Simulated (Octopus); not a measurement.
# NO2 (nitrogen dioxide): a chain of runs, part 2 of 3

Octopus 16.4. Earlier steps stand in the parts before.

## (3) The quartet: energy and forces at UPZ81 LDA (scalar, in the pseudopotentials, sg15 potentials, box margin 4.99998 angstrom, extra states 1, grid spacing 0.195002 angstrom, mix field default) (run 2)

Command:

```
OMP_NUM_THREADS=1 octopus > gs.log
```

Output:

```text
Version                : 16.4
************************** Calculation Mode **************************
Input: [CalculationMode = gs]
Input: [SpinComponents = polarized]
******************************* Space ********************************
Octopus will run in 3 dimension(s).
Octopus will treat the system as periodic in 0 dimension(s).
Input: [AllElectronType = no]
Input: [PseudopotentialSet = sg15]
Reading Coordinates from Coordinates block
****************************** Species *******************************
  Species 'O'
    type             : pseudopotential
    file format      : UPF2
    valence charge   : 6.0
    atomic number    :   8
    form on file     : kleinman-bylander
    lmax             : 1
    llocal           : -1
    projectors per l : 2
    total projectors : 4
    application form : kleinman-bylander
    orbitals         :  0
    bound orbitals   :  0
  Species 'N'
    type             : pseudopotential
    file format      : UPF2
    valence charge   : 5.0
    atomic number    :   7
    form on file     : kleinman-bylander
    lmax             : 1
    llocal           : -1
    projectors per l : 2
    total projectors : 4
    application form : kleinman-bylander
    orbitals         :  0
    bound orbitals   :  0
***************************** Symmetries *****************************
Symmetry elements : (C2) 2*(sigma)
Symmetry group    : C2v
Input: [CurvMethod = curv_affine]
Input: [DerivativesStencil = stencil_star]
Input: [SymmetrizeDensity = no]
******************************* States *******************************
Total electronic charge  =       17.000
Number of states         =       10
States block-size        =        4
************************** Parallelization ***************************
Info: Octopus will run in *serial*
******************************** Grid ********************************
Simulation Box:
  Type = minimum
  Radius  [A] =   5.000
Main mesh:
  Spacing [A] = ( 0.195, 0.195, 0.195)    volume/point [A^3] =      0.00742
  # inner mesh =      95154
  # total mesh =     134497
  Grid Cutoff [eV] =   988.884100    Grid Cutoff [Ry] =    72.681647
Input: [StatesPack = yes]
** Warning:
**   The XCFunctional that you selected does not match the one used
**   to generate the pseudopotentials.
Input: [StatesOrthogonalization = cholesky_serial]
**************************** Theory Level ****************************
Input: [TheoryLevel = kohn_sham]
Exchange-correlation:
  Exchange
    Slater exchange (LDA)
  Correlation
    Perdew & Zunger (Modified) (LDA)
****************************** Hartree *******************************
Input: [DressedOrbitals = no]
The chosen Poisson solver is 'interpolating scaling functions'
Input: [FilterPotentials = filter_TS]
Info: Pseudopotential for O
  Radii for localized parts:
    local part     =  1.1 A
    non-local part =  1.1 A
    orbitals       =  0.0 A
Info: Pseudopotential for N
  Radii for localized parts:
    local part     =  1.1 A
    non-local part =  1.2 A
    orbitals       =  0.0 A
Input: [RelativisticCorrection = non_relativistic]
Input: [DFTULevel = dft_u_none]
Input: [MagneticConstrain = 0]
****************** Approximate memory requirements *******************
Mesh
  global  :       1.0 MiB
  local   :       4.1 MiB
  total   :       5.1 MiB
States
  real    :      20.5 MiB (par_kpoints + par_states + par_domains)
  complex :      41.0 MiB (par_kpoints + par_states + par_domains)
Info: Generating external potential
      done.
Input: [InteractionTiming = timing_exact]
Info: Octopus initialization completed.
Info: Starting calculation mode.
Info: Allocating ground state wave-functions
      Block       1 contains       4 states:       1 -       4
      Block       2 contains       4 states:       5 -       8
      Block       3 contains       2 states:       9 -      10
Info: Ground-state allocation done.
Info: Could not find 'restart/gs' directory for restart.
Info: No restart information will be read.
** Warning:
**   Unable to read wavefunctions.
**   Starting from scratch!
**************************** Eigensolver *****************************
Input: [Eigensolver = cg]
Input: [Preconditioner = pre_filter]
Input: [PreconditionerFilterFactor = 0.5000]
Input: [SubspaceDiagonalization = standard]
Input: [MixField = potential] (what to mix during SCF cycles)
Input: [MixingScheme = broyden]
Info: Mixing uses    4 steps and restarts after   20 steps.
Input: [LCAOStart = lcao_states]
Input: [LCAOScaleFactor = 1.000]
Input: [LCAOMaximumOrbitalRadius = 10.58 A]
** Warning:
**   The are no atomic orbitals available, cannot do LCAO.
Input: [GuessMagnetDensity = ferromagnetic]
Info: Unnormalized total charge =     16.996223
Info: Renormalized total charge =     17.000000
Total Magnetic Moment:
 mz =   0.000000
Local Magnetic Moments (sphere radius [A] =   0.591):
 Ion                    mz
   1         O       0.000000
   2         N       0.000000
   3         O       0.000000
Info: Setting up Hamiltonian.
Orthogonalizing wavefunctions.
Info: Ground-state restart information will be written to 'restart/gs'.
Info: SCF using real wavefunctions.
Info: Starting SCF iteration.
*********************** SCF CYCLE ITER #    1 ************************
 etot  =  1.40822844E+03 abs_ev   =  1.20E+04 rel_ev   =  1.34E+01
 ediff =        5.18E+01 abs_dens =  3.05E+01 rel_dens =  1.79E+00
Converged eigenvectors: 0
#  State  Spin  Eigenvalue [eV]  Occupation    Error
      1    dn        4.859200    1.000000   ( 1.5E+00)
      1    up        4.875816    1.000000   ( 1.6E+00)
      2    up       49.841203    1.000000   ( 3.1E+00)
      2    dn       50.336827    1.000000   ( 3.0E+00)
      3    up       57.143494    1.000000   ( 3.1E+00)
      3    dn       57.699332    1.000000   ( 3.2E+00)
      4    up       57.810086    1.000000   ( 3.1E+00)
      4    dn       58.480648    1.000000   ( 3.2E+00)
      5    up       60.175648    1.000000   ( 3.1E+00)
      6    up       60.343659    1.000000   ( 3.1E+00)
      5    dn       60.555167    1.000000   ( 3.1E+00)
      7    up       61.184562    1.000000   ( 3.1E+00)
      6    dn       61.645654    1.000000   ( 3.1E+00)
      8    up       61.873512    1.000000   ( 3.1E+00)
      7    dn       62.643691    1.000000   ( 3.1E+00)
      8    dn       63.008459    0.000000   ( 3.1E+00)
      9    up       63.478500    1.000000   ( 3.1E+00)
      9    dn       64.410076    0.000000   ( 3.1E+00)
     10    dn       65.108862    0.000000   ( 3.1E+00)
     10    up       65.659659    1.000000   ( 3.1E+00)
                                                                     ^
Total Magnetic Moment:
 mz =   3.000000
Local Magnetic Moments (sphere radius [A] =   0.591):
 Ion                    mz
   1         O       0.021045
   2         N       0.033311
   3         O       0.016230
*********************** SCF CYCLE ITER #    2 ************************
 etot  = -2.09037897E+03 abs_ev   =  1.91E+03 rel_ev   =  1.89E+00
 ediff =        1.29E+02 abs_dens =  3.15E+01 rel_dens =  1.85E+00
Converged eigenvectors: 0
#  State  Spin  Eigenvalue [eV]  Occupation    Error
      1    up      -81.324601    1.000000   ( 3.3E-01)
      1    dn      -80.127125    1.000000   ( 3.5E-01)
      2    up      -77.436531    1.000000   ( 5.4E-01)
      2    dn      -76.233658    1.000000   ( 6.2E-01)
      3    up      -57.016235    1.000000   ( 4.7E-01)
      4    up      -56.974857    1.000000   ( 4.8E-01)
      3    dn      -56.532641    1.000000   ( 4.6E-01)
      4    dn      -56.214187    1.000000   ( 6.1E-01)
      5    up      -55.945601    1.000000   ( 4.6E-01)
      5    dn      -55.837007    1.000000   ( 4.8E-01)
      6    up      -53.857708    1.000000   ( 4.5E-01)
      6    dn      -53.156504    1.000000   ( 5.5E-01)
      7    up      -52.167436    1.000000   ( 5.1E-01)
      8    up      -52.030325    1.000000   ( 5.2E-01)
      7    dn      -51.814400    1.000000   ( 5.4E-01)
      8    dn      -48.925499    0.000000   ( 5.5E-01)
      9    up      -47.723034    1.000000   ( 5.3E-01)
      9    dn      -46.062449    0.000000   ( 5.0E-01)
     10    up      -45.843861    1.000000   ( 5.1E-01)
     10    dn      -44.293481    0.000000   ( 5.9E-01)
                                                                  ^
Total Magnetic Moment:
 mz =   3.000000
Local Magnetic Moments (sphere radius [A] =   0.591):
 Ion                    mz
   1         O       0.678724
   2         N       0.526111
   3         O       0.854458
[eigenvalue tables of the cycles between left out]
*********************** SCF CYCLE ITER #    3 ************************
 etot  = -1.83915673E+03 abs_ev   =  2.03E+02 rel_ev   =  2.52E-01
 ediff =        9.23E+00 abs_dens =  2.12E+00 rel_dens =  1.25E-01
*********************** SCF CYCLE ITER #    4 ************************
 etot  = -1.65226841E+03 abs_ev   =  1.43E+02 rel_ev   =  2.16E-01
 ediff =        6.87E+00 abs_dens =  1.16E+00 rel_dens =  6.84E-02
*********************** SCF CYCLE ITER #    5 ************************
 etot  = -1.52763659E+03 abs_ev   =  9.49E+01 rel_ev   =  1.67E-01
 ediff =        4.58E+00 abs_dens =  7.77E-01 rel_dens =  4.57E-02
*********************** SCF CYCLE ITER #    6 ************************
 etot  = -1.42454467E+03 abs_ev   =  7.73E+01 rel_ev   =  1.57E-01
 ediff =        3.79E+00 abs_dens =  6.87E-01 rel_dens =  4.04E-02
*********************** SCF CYCLE ITER #    7 ************************
 etot  = -1.10557126E+03 abs_ev   =  2.29E+02 rel_ev   =  8.73E-01
 ediff =        1.17E+01 abs_dens =  2.33E+00 rel_dens =  1.37E-01
*********************** SCF CYCLE ITER #    8 ************************
 etot  = -1.10562295E+03 abs_ev   =  6.75E+00 rel_ev   =  2.51E-02
 ediff =        1.90E-03 abs_dens =  8.33E-01 rel_dens =  4.90E-02
*********************** SCF CYCLE ITER #    9 ************************
 etot  = -1.11215286E+03 abs_ev   =  4.94E+00 rel_ev   =  1.80E-02
 ediff =        2.40E-01 abs_dens =  3.38E-01 rel_dens =  1.99E-02
*********************** SCF CYCLE ITER #   10 ************************
 etot  = -1.11334094E+03 abs_ev   =  1.85E-01 rel_ev   =  6.76E-04
 ediff =        4.37E-02 abs_dens =  5.44E-01 rel_dens =  3.20E-02
*********************** SCF CYCLE ITER #   11 ************************
 etot  = -1.12486280E+03 abs_ev   =  5.30E+00 rel_ev   =  1.89E-02
 ediff =        4.23E-01 abs_dens =  6.08E-01 rel_dens =  3.58E-02
*********************** SCF CYCLE ITER #   12 ************************
 etot  = -1.12528894E+03 abs_ev   =  9.98E-01 rel_ev   =  3.58E-03
 ediff =        1.57E-02 abs_dens =  6.64E-01 rel_dens =  3.90E-02
[... 22 further cycles ...]
*********************** SCF CYCLE ITER #   35 ************************
 etot  = -1.12950100E+03 abs_ev   =  2.70E-04 rel_ev   =  9.68E-07
 ediff =        2.16E-05 abs_dens =  3.30E-04 rel_dens =  1.94E-05
*********************** SCF CYCLE ITER #   36 ************************
 etot  = -1.12950095E+03 abs_ev   =  2.46E-05 rel_ev   =  8.79E-08
 ediff =        1.65E-06 abs_dens =  4.05E-04 rel_dens =  2.38E-05
*********************** SCF CYCLE ITER #   37 ************************
 etot  = -1.12950089E+03 abs_ev   =  4.33E-05 rel_ev   =  1.55E-07
 ediff =        2.21E-06 abs_dens =  1.77E-04 rel_dens =  1.04E-05
*********************** SCF CYCLE ITER #   38 ************************
 etot  = -1.12950102E+03 abs_ev   =  5.69E-05 rel_ev   =  2.03E-07
 ediff =        4.52E-06 abs_dens =  1.23E-04 rel_dens =  7.21E-06
*********************** SCF CYCLE ITER #   39 ************************
 etot  = -1.12950112E+03 abs_ev   =  5.23E-05 rel_ev   =  1.87E-07
 ediff =        4.02E-06 abs_dens =  1.70E-04 rel_dens =  9.99E-06
*********************** SCF CYCLE ITER #   40 ************************
 etot  = -1.12950118E+03 abs_ev   =  2.18E-05 rel_ev   =  7.79E-08
 ediff =        1.96E-06 abs_dens =  4.68E-05 rel_dens =  2.75E-06
*********************** SCF CYCLE ITER #   41 ************************
 etot  = -1.12950112E+03 abs_ev   =  3.18E-05 rel_ev   =  1.14E-07
 ediff =        2.11E-06 abs_dens =  7.01E-06 rel_dens =  4.12E-07
*********************** SCF CYCLE ITER #   42 ************************
 etot  = -1.12950112E+03 abs_ev   =  9.90E-07 rel_ev   =  3.54E-09
 ediff =        3.42E-08 abs_dens =  1.99E-05 rel_dens =  1.17E-06
*********************** SCF CYCLE ITER #   43 ************************
 etot  = -1.12950112E+03 abs_ev   =  1.39E-06 rel_ev   =  4.96E-09
 ediff =        7.22E-08 abs_dens =  1.79E-05 rel_dens =  1.05E-06
*********************** SCF CYCLE ITER #   44 ************************
 etot  = -1.12950112E+03 abs_ev   =  1.52E-07 rel_ev   =  5.42E-10
 ediff =        9.86E-09 abs_dens =  4.62E-05 rel_dens =  2.71E-06
*********************** SCF CYCLE ITER #   45 ************************
 etot  = -1.12950112E+03 abs_ev   =  2.44E-07 rel_ev   =  8.72E-10
 ediff =        1.85E-08 abs_dens =  7.05E-06 rel_dens =  4.15E-07
Converged eigenvectors: 3
#  State  Spin  Eigenvalue [eV]  Occupation    Error
      1    up      -33.197579    1.000000   ( 2.8E-07)
      1    dn      -31.810614    1.000000   ( 9.2E-08)
      2    up      -29.623735    1.000000   ( 7.2E-07)
      2    dn      -28.138062    1.000000   ( 9.8E-08)
      3    up      -16.954065    1.000000   ( 2.1E-07)
      3    dn      -15.412071    1.000000   ( 7.6E-08)
      4    up      -15.087823    1.000000   ( 2.2E-07)
      5    up      -14.779899    1.000000   ( 1.6E-07)
      6    up      -14.535329    1.000000   ( 6.0E-08)
      4    dn      -13.521489    1.000000   ( 1.0E-07)
      5    dn      -13.091733    1.000000   ( 8.5E-08)
      6    dn      -13.033127    1.000000   ( 8.6E-08)
      7    up      -10.880813    1.000000   ( 3.1E-07)
      8    up      -10.173525    1.000000   ( 4.3E-07)
      7    dn       -8.820153    1.000000   ( 9.8E-08)
      8    dn       -8.601991    0.000000   ( 2.1E-07)
      9    up       -6.803344    1.000000   ( 7.0E-08)
      9    dn       -4.491914    0.000000   ( 7.7E-08)
     10    up       -3.584352    1.000000   ( 9.0E-08)
     10    dn       -1.616402    0.000000   ( 8.9E-08)
                                                                 ^
Total Magnetic Moment:
 mz =   3.000000
Local Magnetic Moments (sphere radius [A] =   0.591):
 Ion                    mz
   1         O       0.591851
   2         N       0.517075
   3         O       0.605597
*********************** SCF CYCLE ITER #   46 ************************
 etot  = -1.12950112E+03 abs_ev   =  3.54E-06 rel_ev   =  1.27E-08
 ediff =        1.52E-07 abs_dens =  6.40E-06 rel_dens =  3.76E-07
Converged eigenvectors: 7
#  State  Spin  Eigenvalue [eV]  Occupation    Error
      1    up      -33.197579    1.000000   ( 2.7E-07)
      1    dn      -31.810614    1.000000   ( 6.7E-08)
      2    up      -29.623735    1.000000   ( 6.8E-07)
      2    dn      -28.138062    1.000000   ( 9.3E-08)
      3    up      -16.954065    1.000000   ( 2.0E-07)
      3    dn      -15.412071    1.000000   ( 3.9E-08)
      4    up      -15.087822    1.000000   ( 3.0E-07)
      5    up      -14.779898    1.000000   ( 1.5E-07)
      6    up      -14.535328    1.000000   ( 1.0E-07)
      4    dn      -13.521489    1.000000   ( 9.5E-08)
      5    dn      -13.091734    1.000000   ( 6.8E-08)
      6    dn      -13.033127    1.000000   ( 7.0E-08)
      7    up      -10.880812    1.000000   ( 4.2E-07)
      8    up      -10.173525    1.000000   ( 4.1E-07)
      7    dn       -8.820153    1.000000   ( 8.0E-08)
      8    dn       -8.601992    0.000000   ( 1.9E-07)
      9    up       -6.803344    1.000000   ( 1.1E-07)
      9    dn       -4.491914    0.000000   ( 6.4E-08)
     10    up       -3.584351    1.000000   ( 1.1E-07)
     10    dn       -1.616402    0.000000   ( 8.2E-08)
                                                                 ^
Total Magnetic Moment:
 mz =   3.000000
Local Magnetic Moments (sphere radius [A] =   0.591):
 Ion                    mz
   1         O       0.591851
   2         N       0.517075
   3         O       0.605597
Info: SCF converged in   46 iterations
** Warning:
**   Some of the states are not fully converged!
Info: Number of matrix-vector products:       9816
Octopus emitted 4 warnings.
```

Run time: 46 s. Hardware: 1 thread of Arm Neoverse V2, shared host; peak memory 0.12 GiB.

Run 3 isn't shown in full; the table further down has it.

[end of part 2 of 3]
